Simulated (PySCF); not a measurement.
# UPBE0/STO-6G run of [B2H4]− (SMILES B[BH2-])

What is the vertical doublet–quartet gap of [B2H4]− at UPBE0/STO-6G? The job is set up through a Python script.

The results are computed with PySCF 2.14.0.

8 further runs of the same task are left out: 8 set aside as unsound or not needed.

## Step 1: The molecule

The species is [B2H4]− (6 atoms), meant as a doublet with charge -1. SMILES: `B[BH2-]`. The shape is that of a GFN2-xTB optimisation.

Bond lengths: B1–B2 1.583 Å, B1–H3 1.228 Å, B1–H4 1.229 Å, B2–H5 1.229 Å, B2–H6 1.228 Å. Angles: B1–B2–H5 124.8°, B1–B2–H6 125.3°, B2–B1–H3 125.2°, B2–B1–H4 125.2°, H5–B2–H6 109.9°, H3–B1–H4 109.6°.

## Step 2: A single-point energy at UPBE0/STO-6G

The input, run.py:

```python
from pyscf import gto, dft

mol = gto.Mole()
mol.atom = [
    ('B', (-0.171550, -0.771400, -0.025300)),
    ('B', (0.169320, 0.773700, 0.027330)),
    ('H', (-0.580440, -1.438850, 0.921010)),
    ('H', (-0.069910, -1.485390, -1.020680)),
    ('H', (0.575700, 1.435470, -0.925390)),
    ('H', (0.076890, 1.486470, 1.023030)),
]
mol.verbose = 3
mol.spin = 1
mol.basis = 'sto-6g'
mol.max_memory = 1860
mol.charge = -1
mol.build()

ks = dft.UKS(mol, xc='pbe0')
ks.conv_tol = 1e-10
ks.grids.level = 5
ks.kernel()
if not ks.converged:
    ks = ks.newton().run(ks.mo_coeff, ks.mo_occ)

e_tot = ks.e_tot
print('Final energy', e_tot)
```

Run with:

```console
$ OMP_NUM_THREADS=1 python run.py
```

What it wrote:

```text
converged SCF energy = -51.7438748902966  <S^2> = 0.75182237  2S+1 = 2.0018215
Final energy -51.7438748902966
```

Wall time 5.4 s (1 thread of Intel Xeon Platinum 8259CL at 2.50GHz (Skylake/Cascade Lake), shared host); peak memory 0.18 GiB.

## Step 3: The quartet, same level

The input, input.py:

```python
from pyscf import gto, dft

mol = gto.Mole()
mol.atom = '''
B   -0.171550  -0.771400  -0.025300
B    0.169320   0.773700   0.027330
H   -0.580440  -1.438850   0.921010
H   -0.069910  -1.485390  -1.020680
H    0.575700   1.435470  -0.925390
H    0.076890   1.486470   1.023030
'''
mol.spin = 3
mol.charge = -1
mol.verbose = 3
mol.basis = 'sto-6g'
mol.max_memory = 1860
mol.build()

mf = dft.UKS(mol, xc='pbe0')
mf.grids.level = 5
mf.conv_tol = 1e-10
mf.kernel()
if not mf.converged:
    mf = mf.newton().run(mf.mo_coeff, mf.mo_occ)

e_final = mf.e_tot
print('E(%s) = %.9f' % ('PBE0', e_final))
```

Run with:

```console
$ OMP_NUM_THREADS=1 python input.py
```

What it wrote:

```text
WARN: HOMO 0.0932534950513695 >= LUMO -0.285407621719373

WARN: HOMO 0.451445126675111 >= LUMO 0.201411401619655

WARN: HOMO 0.353939388894555 >= LUMO 0.149856547569633

WARN: HOMO 0.326845538730429 >= LUMO 0.177340988614597

WARN: HOMO 0.327121832330708 >= LUMO 0.17640470977853

WARN: HOMO 0.326132535677075 >= LUMO 0.177000595446398

WARN: HOMO 0.325872064550286 >= LUMO 0.177148738775908

WARN: HOMO 0.325866560570346 >= LUMO 0.177141134406116

WARN: HOMO 0.325883043757819 >= LUMO 0.177132880710793

WARN: HOMO 0.325887205754248 >= LUMO 0.177131302580394

WARN: HOMO 0.325887645226337 >= LUMO 0.177131171193532

WARN: HOMO 0.325887663528851 >= LUMO 0.177131173266186

converged SCF energy = -51.4792691046119  <S^2> = 3.7565842  2S+1 = 4.0032907
E(PBE0) = -51.479269105
```

Wall time 6.6 s (1 thread of Intel Xeon Platinum 8259CL at 2.50GHz (Skylake/Cascade Lake), shared host); peak memory 0.18 GiB.

## Step 4: Summary of results

Level: UPBE0/STO-6G.

| quantity | value |
| --- | --- |
| doublet: total energy | -51.74387 Eh |
| doublet: HOMO energy (highest over α and β) | 4.50 eV |
| doublet: LUMO energy (lowest over α and β) | 8.87 eV |
| doublet: ⟨S²⟩ | 0.752 |
| quartet: total energy | -51.47927 Eh |
| quartet: HOMO energy (highest over α and β) | 8.87 eV |
| quartet: ⟨S²⟩ | 3.757 |
| vertical energy of the quartet above the doublet | 7.200 eV |

In words: At this shape the quartet lies 7.20 eV (166 kcal/mol) above the doublet. For an anion a state so high probably lies above electron detachment. In a minimal basis such a difference can be off by several eV, whatever the method. The HOMO (doublet) lies at positive energy, 4.50 eV; only total energies tell whether the electron is bound. The HOMO (quartet) lies at positive energy, 8.87 eV; only total energies tell whether the electron is bound.
